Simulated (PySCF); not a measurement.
# CS₂: electronic structure in real space

Aim: take CS₂ and pull one bond apart with RHF, UHF and CASSCF, localise its valence orbitals, treat its π system by CASSCF and NEVPT2, compute its lowest excited states and see where an electron leaves and enters.

Program: PySCF 2.14.0. Level of theory: levels as typed in each script, gas phase, geometry from GFN2-xTB. These are calculated values, not measurements.

### 1 The starting structure

3 atoms, charge 0, spin multiplicity 1.

Bond lengths: S1–C2 1.550 Å, C2–S3 1.550 Å. Angles: S1–C2–S3 180.0°.

As a file:

```
atom     x (Å)     y (Å)    z (Å)
  S1  -1.55011   0.00000  0.00000
  C2   0.00000  -0.00001  0.00000
  S3   1.55011   0.00000  0.00000
```

### 2 Stretching a bond (def2-tzvp)

input.py reads:

```python
import numpy as np
from pyscf import gto, scf, mcscf

mol = gto.M(atom='''
S     -1.55011     0.00000     0.00000
C      0.00000    -0.00001     0.00000
S      1.55011     0.00000     0.00000
''', basis='def2-tzvp', charge=0, spin=0, verbose=4)
# stretch the bond between atoms 2 and 3, from long to short, fragments rigid
a, b, move = 1, 2, [2]
xyz = mol.atom_coords(unit='Angstrom')
u = xyz[b] - xyz[a]
r0 = np.linalg.norm(u)
rows, last, dm_u = [], None, None
for r in [4.46, 3.5, 2.87, 2.47, 2.15, 1.91, 1.75, 1.59, 1.47]:
    new = xyz.copy()
    new[move] += u / r0 * (r - r0)
    m = mol.set_geom_(new, unit='Angstrom', inplace=False)
    rhf = scf.RHF(m).density_fit(auxbasis='def2-universal-jkfit').run()
    uhf = scf.UHF(m).density_fit(auxbasis='def2-universal-jkfit').newton()
    if dm_u is None:
        c = rhf.mo_coeff
        h = m.nelectron // 2 - 1
        ca, cb = c.copy(), c.copy()
        ca[:, h], cb[:, h] = (c[:, h] + c[:, h + 1]) / 2**.5, (c[:, h] - c[:, h + 1]) / 2**.5
        dm_u = np.array([x[:, :h + 1] @ x[:, :h + 1].T for x in (ca, cb)])
    uhf.kernel(dm0=dm_u)
    for _ in range(3):
        c, _, stable, _ = uhf.stability(return_status=True)
        if stable:
            break
        uhf.kernel(c, uhf.mo_occ)
    dm_u = uhf.make_rdm1()
    mc = mcscf.CASSCF(rhf, 4, 4)
    mc.natorb = True
    mc.fix_spin_(ss=0)
    guess = mcscf.addons.make_natural_orbitals(uhf)[1] if last is None else mcscf.project_init_guess(mc, last.mo_coeff, last.mol)
    mc.kernel(guess)
    last = mc
    act = slice(mc.ncore, mc.ncore + mc.ncas)
    print('r %.3f  RHF %.6f  UHF %.6f  <S^2> %.3f  CASSCF %.6f  occupations' % (r, rhf.e_tot, uhf.e_tot, uhf.spin_square()[0], mc.e_tot), mc.mo_occ[act].round(4))
    rows.append((new, rhf.e_tot, uhf.e_tot, uhf.spin_square()[0], mc.e_tot, mc.mo_occ[act], mc.mo_coeff[:, act], dm_u[0] - dm_u[1], rhf.converged and uhf.converged and mc.converged))
    np.savez('result.npz', **{k: [row[i] for row in rows] for i, k in enumerate('xyz rhf uhf s2 cas occ c spin ok'.split())})
```

On the command line:

```
$ OMP_NUM_THREADS=1 python input.py
```

Output:

```text
[ENV] PYSCF_TMPDIR <dir>
[ENV] PYSCF_MAX_MEMORY 1650
[INPUT] verbose = 4
[INPUT] num. atoms = 3
[INPUT] num. electrons = 38
[INPUT] charge = 0
[INPUT] spin (= nelec alpha-beta = 2S) = 0
[INPUT] symmetry False subgroup None
[INPUT] Mole.unit = angstrom
[INPUT] Symbol           X                Y                Z      unit          X                Y                Z       unit  Magmom
[INPUT]  1 S     -1.550110000000   0.000000000000   0.000000000000 AA   -2.929283362950   0.000000000000   0.000000000000 Bohr   0.0
[INPUT]  2 C      0.000000000000  -0.000010000000   0.000000000000 AA    0.000000000000  -0.000018897261   0.000000000000 Bohr   0.0
[INPUT]  3 S      1.550110000000   0.000000000000   0.000000000000 AA    2.929283362950   0.000000000000   0.000000000000 Bohr   0.0

nuclear repulsion = 109.241736065367
number of shells = 37
number of NR pGTOs = 172
number of NR cGTOs = 105
basis = def2-tzvp
ecp = {}
New geometry
   1 S     -1.550110000000   0.000000000000   0.000000000000 AA   -2.929283362950   0.000000000000   0.000000000000 Bohr
   2 C      0.000000000000  -0.000010000000   0.000000000000 AA    0.000000000000  -0.000018897261   0.000000000000 Bohr
   3 S      4.459999999907   0.000018772152   0.000000000000 AA    8.428178515385   0.000035474225   0.000000000000 Bohr

******** <class 'pyscf.df.df_jk.DFRHF'> ********
method = DFRHF
initial guess = minao
damping factor = 0
level_shift factor = 0
DIIS = <class 'pyscf.scf.diis.CDIIS'>
diis_start_cycle = 1
diis_space = 8
diis_damp = 0
SCF conv_tol = 1e-09
SCF conv_tol_grad = None
SCF max_cycles = 50
direct_scf = False
Set gradient conv threshold to 3.16228e-05
Initial guess from minao.
******** <class 'pyscf.df.df.DF'> ********
auxbasis = def2-universal-jkfit
init E= -832.525059545457
[... the frontier-level lines of each cycle are left out ...]
cycle= 1 E= -832.01233931204  delta_E= 0.513  |g|=    1  |ddm|= 1.55
cycle= 2 E= -826.610679721412  delta_E=  5.4  |g|= 2.63  |ddm|= 2.89
cycle= 3 E= -832.690021992249  delta_E= -6.08  |g|= 0.288  |ddm|= 2.67
cycle= 4 E= -832.754175708773  delta_E= -0.0642  |g|= 0.163  |ddm|= 0.436
cycle= 5 E= -832.765463019427  delta_E= -0.0113  |g|= 0.0479  |ddm|= 0.208
cycle= 6 E= -832.767154740875  delta_E= -0.00169  |g|= 0.0182  |ddm|= 0.0828
cycle= 7 E= -832.767281808247  delta_E= -0.000127  |g|= 0.00954  |ddm|= 0.0187
cycle= 8 E= -832.767324596687  delta_E= -4.28e-05  |g|= 0.0017  |ddm|= 0.0152
cycle= 9 E= -832.767326041743  delta_E= -1.45e-06  |g|= 0.000272  |ddm|= 0.00345
cycle= 10 E= -832.767326073704  delta_E= -3.2e-08  |g|= 8.24e-05  |ddm|= 0.000508
cycle= 11 E= -832.767326076693  delta_E= -2.99e-09  |g|= 1.53e-05  |ddm|= 0.000187
cycle= 12 E= -832.767326076846  delta_E= -1.52e-10  |g|= 4.18e-06  |ddm|= 4.53e-05
Extra cycle  E= -832.767326076854  delta_E= -8.75e-12  |g|= 2.18e-06  |ddm|= 7.62e-06
converged SCF energy = -832.767326076854

******** <class 'pyscf.soscf.newton_ah.SecondOrderDFUHF'> ********
method = SecondOrderDFUHF
initial guess = minao
damping factor = 0
level_shift factor = 0
DIIS = <class 'pyscf.scf.diis.CDIIS'>
diis_start_cycle = 1
diis_space = 8
diis_damp = 0
SCF conv_tol = 1e-09
SCF conv_tol_grad = None
SCF max_cycles = 50
direct_scf = False
number electrons alpha = 19  beta = 19
******** <class 'pyscf.df.df_jk.DFUHF'> Newton solver flags ********
SCF tol = 1e-09
conv_tol_grad = None
max. SCF cycles = 50
direct_scf = False
max_cycle_inner = 12
max_stepsize = 0.05
ah_start_tol = 1e+09
ah_level_shift = 0
ah_conv_tol = 1e-12
ah_lindep = 1e-14
ah_start_cycle = 1
ah_max_cycle = 40
ah_grad_trust_region = 2.5
kf_interval = 4
kf_trust_region = 5
canonicalization = True
Set conv_tol_grad to 3.16228e-05
******** <class 'pyscf.df.df.DF'> ********
auxbasis = def2-universal-jkfit
Initial guess E= -832.828428144256  |g|= 0.0670759
macro= 0  E= -832.833349180671  delta_E= -0.00492104  |g|= 2.16495e-05  4 KF 15 JK
macro= 1  E= -832.833349180671  delta_E= 0  |g|= 9.23902e-06  1 KF 2 JK
Canonicalize SCF orbitals
macro X = 2  E=-832.833349180671  |g|= 9.23902e-06  total 6 KF 20 JK
converged SCF energy = -832.833349180671  <S^2> = 1.031359  2S+1 = 2.2639425
uhf_internal: lowest eigs of H = [1.41767210e-05 9.54806357e-05 2.45559184e-03]
<class 'pyscf.soscf.newton_ah.SecondOrderDFUHF'> wavefunction is stable in the internal stability analysis

******** <class 'pyscf.mcscf.df.DFCASSCF'> ********
CAS (2e+2e, 4o), ncore = 17, nvir = 84
max_cycle_macro = 50
max_cycle_micro = 4
conv_tol = 1e-07
conv_tol_grad = None
orbital rotation max_stepsize = 0.02
orbital rotation threshold for CI restart = 0.01
augmented hessian ah_max_cycle = 30
augmented hessian ah_conv_tol = 1e-12
augmented hessian ah_linear dependence = 1e-14
augmented hessian ah_level shift = 1e-08
augmented hessian ah_start_tol = 2.5
augmented hessian ah_start_cycle = 3
augmented hessian ah_grad_trust_region = 3
kf_trust_region = 3
kf_interval = 4
ci_response_space = 4
ci_grad_trust_region = 3
with_dep4 0
natorb = True
canonicalization = True
sorting_mo_energy = False
ao2mo_level = 2
internal_rotation = False
******** <class 'pyscf.fci.addons.SpinPenaltyFCISolver'> ********
max. cycles = 50
conv_tol = 1e-08
davidson only = True
linear dependence = 1e-12
level shift = 0.001
max iter space = 12
nroots = 1
...
               |grad[o]|=0.00415  |grad[c]|=0.00254  |ddm|=0.00221  |maxRot[o]|=0.048
macro iter   5 ( 21 JK    4 micro), CASSCF E = -832.993277869768  dE = -2.33121955e-05  S^2 = 0.0000000
               |grad[o]|=0.00288  |grad[c]|=0.00602  |ddm|=0.00529  |maxRot[o]|=0.0124
macro iter   6 ( 21 JK    4 micro), CASSCF E = -832.993286738246  dE = -8.86847772e-06  S^2 = 0.0000000
               |grad[o]|=0.00309  |grad[c]|=0.00813  |ddm|=0.00551  |maxRot[o]|=0.0119
macro iter   7 ( 17 JK    4 micro), CASSCF E = -832.993577258389  dE = -2.90520143e-04  S^2 = 0.0000000
               |grad[o]|=0.00307  |grad[c]|=0.00917  |ddm|=0.00567  |maxRot[o]|=0.0601
macro iter   8 (  7 JK    2 micro), CASSCF E = -832.993753388941  dE = -1.76130552e-04  S^2 = 0.0000000
               |grad[o]|=0.00228  |grad[c]|=0.00497  |ddm|=0.0047  |maxRot[o]|=0.0648
macro iter   9 ( 16 JK    4 micro), CASSCF E = -832.993906996218  dE = -1.53607278e-04  S^2 = 0.0000000
               |grad[o]|=0.00261  |grad[c]|=0.00394  |ddm|=0.00392  |maxRot[o]|=0.0628
macro iter  10 (  7 JK    2 micro), CASSCF E = -832.994038761465  dE = -1.31765246e-04  S^2 = 0.0000000
               |grad[o]|=0.00175  |grad[c]|=0.00593  |ddm|=0.00222  |maxRot[o]|=0.0686
macro iter  11 (  7 JK    2 micro), CASSCF E = -832.994170083018  dE = -1.31321554e-04  S^2 = 0.0000000
               |grad[o]|=0.00209  |grad[c]|=0.00696  |ddm|=0.00265  |maxRot[o]|=0.0686
macro iter  12 (  7 JK    2 micro), CASSCF E = -832.994260438795  dE = -9.03557769e-05  S^2 = 0.0000000
               |grad[o]|=0.00217  |grad[c]|=0.00625  |ddm|=0.00316  |maxRot[o]|=0.0695
macro iter  13 ( 15 JK    4 micro), CASSCF E = -832.994127185212  dE =  1.33253583e-04  S^2 = 0.0000000
               |grad[o]|=0.00175  |grad[c]|=0.0154  |ddm|=0.0116  |maxRot[o]|=0.0917
macro iter  14 ( 21 JK    4 micro), CASSCF E = -832.994211621527  dE = -8.44363149e-05  S^2 = 0.0000000
               |grad[o]|=0.00211  |grad[c]|=0.00144  |ddm|=0.00031  |maxRot[o]|=0.0572
macro iter  15 ( 21 JK    4 micro), CASSCF E = -832.994212600965  dE = -9.79438482e-07  S^2 = 0.0000000
               |grad[o]|=0.00113  |grad[c]|=0.00313  |ddm|=0.00135  |maxRot[o]|=0.00527
macro iter  16 (  7 JK    2 micro), CASSCF E = -832.994272488196  dE = -5.98872302e-05  S^2 = 0.0000000
               |grad[o]|=0.00104  |grad[c]|=0.0037  |ddm|=0.00228  |maxRot[o]|=0.0517
macro iter  17 ( 19 JK    4 micro), CASSCF E = -832.994115703142  dE =  1.56785054e-04  S^2 = 0.0000000
               |grad[o]|=0.000635  |grad[c]|=0.00263  |ddm|=0.00316  |maxRot[o]|=0.101
macro iter  18 ( 21 JK    4 micro), CASSCF E = -832.994203802914  dE = -8.80997721e-05  S^2 = 0.0000000
               |grad[o]|=0.00236  |grad[c]|=0.00113  |ddm|=0.000628  |maxRot[o]|=0.0445
macro iter  19 ( 21 JK    4 micro), CASSCF E = -832.994206778739  dE = -2.97582505e-06  S^2 = 0.0000000
               |grad[o]|=0.00115  |grad[c]|=0.0028  |ddm|=0.00117  |maxRot[o]|=0.00479
macro iter  20 (  7 JK    2 micro), CASSCF E = -832.994268246368  dE = -6.14676287e-05  S^2 = 0.0000000
               |grad[o]|=0.00105  |grad[c]|=0.00345  |ddm|=0.00206  |maxRot[o]|=0.0498
macro iter  21 ( 18 JK    4 micro), CASSCF E = -832.994267208815  dE =  1.03755281e-06  S^2 = 0.0000000
               |grad[o]|=0.000674  |grad[c]|=0.000606  |ddm|=0.00095  |maxRot[o]|=0.00276
macro iter  22 ( 20 JK    4 micro), CASSCF E = -832.994272533682  dE = -5.32486729e-06  S^2 = 0.0000000
               |grad[o]|=0.000597  |grad[c]|=0.00117  |ddm|=0.000381  |maxRot[o]|=0.0114
macro iter  23 ( 17 JK    4 micro), CASSCF E = -832.994277376120  dE = -4.84243731e-06  S^2 = 0.0000000
               |grad[o]|=0.000544  |grad[c]|=0.0007  |ddm|=0.000307  |maxRot[o]|=0.00795
macro iter  24 ( 18 JK    4 micro), CASSCF E = -832.994245149640  dE =  3.22264796e-05  S^2 = 0.0000000
               |grad[o]|=0.000397  |grad[c]|=0.00096  |ddm|=0.00177  |maxRot[o]|=0.0381
macro iter  25 ( 21 JK    4 micro), CASSCF E = -832.994274128778  dE = -2.89791377e-05  S^2 = 0.0000000
               |grad[o]|=0.000861  |grad[c]|=0.000615  |ddm|=0.000171  |maxRot[o]|=0.0381
macro iter  26 ( 17 JK    4 micro), CASSCF E = -832.994278363960  dE = -4.23518247e-06  S^2 = 0.0000000
               |grad[o]|=0.000553  |grad[c]|=0.000598  |ddm|=0.000326  |maxRot[o]|=0.00824
macro iter  27 ( 12 JK    3 micro), CASSCF E = -832.994280961269  dE = -2.59730871e-06  S^2 = 0.0000000
               |grad[o]|=0.000353  |grad[c]|=0.0006  |ddm|=0.000123  |maxRot[o]|=0.00634
macro iter  28 ( 11 JK    4 micro), CASSCF E = -832.994285327134  dE = -4.36586470e-06  S^2 = 0.0000000
               |grad[o]|=0.000307  |grad[c]|=0.000396  |ddm|=0.000152  |maxRot[o]|=0.0175
macro iter  29 (  4 JK    1 micro), CASSCF E = -832.994285362918  dE = -3.57845238e-08  S^2 = 0.0000000
               |grad[o]|=8.78e-05  |grad[c]|=6e-05  |ddm|=6.57e-05  |maxRot[o]|=0.00106
1-step CASSCF converged in  29 macro (452 JK 100 micro) steps
CASSCF canonicalization
Natural occ [1.95421667 1.9542117  0.04578835 0.04578329]
Natural orbital (expansion on meta-Lowdin AOs) in CAS space
               #1        #2        #3        #4
0 S 1s           0.00000  -0.00000  -0.00000  -0.00000
0 S 2s           0.00000   0.00000  -0.00000  -0.00000
0 S 3s          -0.00001  -0.00000  -0.00000   0.00001
0 S 4s           0.00000  -0.00000  -0.00000  -0.00001
0 S 5s           0.00000  -0.00000  -0.00000   0.00000
0 S 2px          0.00000  -0.00000   0.00000   0.00000
0 S 2py         -0.00015  -0.00144  -0.00189   0.00019
0 S 2pz          0.00144  -0.00015  -0.00019  -0.00189
0 S 3px          0.00000  -0.00000   0.00000   0.00003
0 S 3py         -0.02108  -0.20776  -0.40499   0.04109
0 S 3pz          0.20775  -0.02108  -0.04109  -0.40502
0 S 4px         -0.00001   0.00000   0.00000  -0.00000
0 S 4py          0.00344   0.03391   0.03930  -0.00399
0 S 4pz         -0.03391   0.00344   0.00399   0.03930
0 S 5px         -0.00000   0.00000   0.00000   0.00000
0 S 5py          0.00118   0.01163   0.02770  -0.00281
0 S 5pz         -0.01163   0.00118   0.00281   0.02770
0 S 6px          0.00000  -0.00000  -0.00000   0.00000
0 S 6py          0.00032   0.00314  -0.00448   0.00045
0 S 6pz         -0.00314   0.00032  -0.00045  -0.00448
0 S 3dxy        -0.00003  -0.00027   0.01922  -0.00195
0 S 3dyz         0.00000   0.00000  -0.00000  -0.00000
0 S 3dz^2        0.00000  -0.00000   0.00000   0.00000
0 S 3dxz         0.00026  -0.00003   0.00195   0.01923
0 S 3dx2-y2     -0.00000   0.00000   0.00000  -0.00001
0 S 4dxy         0.00122   0.01205   0.02796  -0.00284
0 S 4dyz         0.00000   0.00000   0.00000  -0.00000
0 S 4dz^2       -0.00000   0.00000   0.00000   0.00000
0 S 4dxz        -0.01205   0.00122   0.00284   0.02796
0 S 4dx2-y2      0.00000   0.00000   0.00000   0.00000
0 S 4f-3         0.00081   0.00803   0.02237  -0.00227
0 S 4f-2         0.00000   0.00000   0.00000  -0.00000
0 S 4f-1        -0.00021  -0.00207  -0.00578   0.00059
0 S 4f+0         0.00508  -0.00052  -0.00144  -0.01415
0 S 4f+1         0.00000  -0.00000   0.00000   0.00000
0 S 4f+2        -0.00656   0.00067   0.00185   0.01827
0 S 4f+3        -0.00000   0.00000   0.00000  -0.00000
1 C 1s          -0.00000   0.00000   0.00000  -0.00000
1 C 2s           0.00012  -0.00001  -0.00001  -0.00012
1 C 3s          -0.00002   0.00000   0.00000   0.00001
1 C 4s          -0.00000   0.00000   0.00000   0.00001
1 C 5s          -0.00000   0.00000  -0.00000  -0.00000
1 C 2px         -0.00010   0.00000   0.00000   0.00006
1 C 2py         -0.04700  -0.46325  -0.70088   0.07111
1 C 2pz          0.46323  -0.04700  -0.07111  -0.70087
1 C 3px          0.00001   0.00000   0.00000  -0.00002
1 C 3py          0.00176   0.01734  -0.04344   0.00441
1 C 3pz         -0.01735   0.00176  -0.00441  -0.04344
1 C 4px          0.00001  -0.00000  -0.00000  -0.00002
1 C 4py          0.00216   0.02128   0.02029  -0.00206
1 C 4pz         -0.02127   0.00216   0.00206   0.02029
1 C 3dxy        -0.00494  -0.04868  -0.13689   0.01389
1 C 3dyz         0.00000   0.00000   0.00003  -0.00000
1 C 3dz^2        0.00001   0.00000   0.00000   0.00003
1 C 3dxz         0.04868  -0.00494  -0.01389  -0.13691
1 C 3dx2-y2     -0.00001   0.00000   0.00000   0.00001
1 C 4dxy         0.00038   0.00370  -0.01716   0.00174
1 C 4dyz         0.00000  -0.00000   0.00001  -0.00000
1 C 4dz^2        0.00000   0.00000   0.00000   0.00000
1 C 4dxz        -0.00370   0.00038  -0.00174  -0.01716
1 C 4dx2-y2     -0.00000  -0.00000   0.00000   0.00001
1 C 4f-3        -0.00260  -0.02561  -0.04479   0.00455
1 C 4f-2         0.00000   0.00000   0.00001  -0.00000
1 C 4f-1         0.00067   0.00661   0.01157  -0.00117
1 C 4f+0        -0.01620   0.00164   0.00287   0.02833
1 C 4f+1         0.00001  -0.00000   0.00000   0.00001
1 C 4f+2         0.02091  -0.00212  -0.00371  -0.03658
1 C 4f+3        -0.00001   0.00000   0.00000   0.00001
2 S 1s           0.00000  -0.00000  -0.00000  -0.00000
2 S 2s          -0.00000   0.00000  -0.00000  -0.00000
2 S 3s          -0.00010   0.00001   0.00000   0.00007
2 S 4s          -0.00002   0.00000   0.00000   0.00004
2 S 5s          -0.00000   0.00000  -0.00000   0.00000
2 S 2px         -0.00000   0.00000  -0.00000  -0.00000
2 S 2py          0.00095   0.00938  -0.00269   0.00027
2 S 2pz         -0.00938   0.00095  -0.00027  -0.00269
2 S 3px         -0.00022   0.00000  -0.00000  -0.00014
2 S 3py          0.08621   0.84971  -0.50185   0.05092
2 S 3pz         -0.84973   0.08621  -0.05092  -0.50182
2 S 4px          0.00002  -0.00000   0.00000   0.00005
2 S 4py          0.00290   0.02857  -0.12912   0.01310
2 S 4pz         -0.02857   0.00290  -0.01310  -0.12914
2 S 5px         -0.00001   0.00000  -0.00000  -0.00001
2 S 5py         -0.00014  -0.00136  -0.04104   0.00417
2 S 5pz          0.00136  -0.00014  -0.00416  -0.04105
2 S 6px          0.00000  -0.00000  -0.00000  -0.00001
2 S 6py          0.00089   0.00881  -0.00739   0.00075
2 S 6pz         -0.00881   0.00089  -0.00075  -0.00739
2 S 3dxy         0.00585   0.05770   0.18454  -0.01873
2 S 3dyz        -0.00000  -0.00000   0.00007  -0.00001
2 S 3dz^2        0.00001  -0.00000   0.00001   0.00005
2 S 3dxz        -0.05770   0.00585   0.01872   0.18457
2 S 3dx2-y2     -0.00002  -0.00000  -0.00000   0.00004
2 S 4dxy        -0.00104  -0.01029  -0.02229   0.00226
2 S 4dyz         0.00000  -0.00000   0.00000  -0.00000
2 S 4dz^2       -0.00000   0.00000   0.00000   0.00000
2 S 4dxz         0.01029  -0.00104  -0.00226  -0.02229
2 S 4dx2-y2      0.00000  -0.00000   0.00000  -0.00000
2 S 4f-3        -0.00161  -0.01590  -0.04583   0.00465
2 S 4f-2         0.00000  -0.00000   0.00000  -0.00000
2 S 4f-1         0.00042   0.00411   0.01183  -0.00120
2 S 4f+0        -0.01006   0.00102   0.00294   0.02898
2 S 4f+1        -0.00000  -0.00000   0.00000   0.00002
2 S 4f+2         0.01299  -0.00132  -0.00380  -0.03742
2 S 4f+3         0.00000   0.00000   0.00000  -0.00002
<CAS-nat-orb|mo-hf>  18     17       0.71309953
<CAS-nat-orb|mo-hf>  18     18      -0.69323585
<CAS-nat-orb|mo-hf>  19     16      -0.71310369
<CAS-nat-orb|mo-hf>  19     19       0.69323076
<CAS-nat-orb|mo-hf>  20     20      -0.91429276
<CAS-nat-orb|mo-hf>  21     21      -0.91428362
CASSCF energy = -832.994285362918
CASCI E = -832.994285362918  E(CI) = -4.25927883268355  S^2 = 0.0000000
r 1.470  RHF -832.953533  UHF -832.953533  <S^2> 0.000  CASSCF -832.994285  occupations [1.9542 1.9542 0.0458 0.0458]
```

Run time: 3.5 min. Hardware: 1 thread of AMD EPYC 9R45 (Zen 5), shared host; peak memory 0.28 GiB.

### 3 What the saved matrices give

Energies in eV, each from its own lowest point:

```
C2–S3 (Å)   RHF   UHF  CASSCF  ⟨S²⟩ (UHF)  unpaired electrons (CASSCF)
     4.46  5.13  3.34    4.62        1.03                         2.00
     3.50  5.04  3.35    4.62        1.03                         1.87
     2.87  4.75  3.45    4.59        1.02                         0.79
     2.47  4.19  3.57    4.29        0.91                         0.08
     2.15  3.16  3.14    3.08        0.26                         0.06
     1.91  1.81  1.81    1.64        0.00                         0.04
     1.75  0.76  0.76    0.67        0.00                         0.03
     1.59  0.00  0.00    0.00        0.00                         0.02
     1.47  0.07  0.07    0.07        0.00                         0.03
```

[end of part 1 of 4]
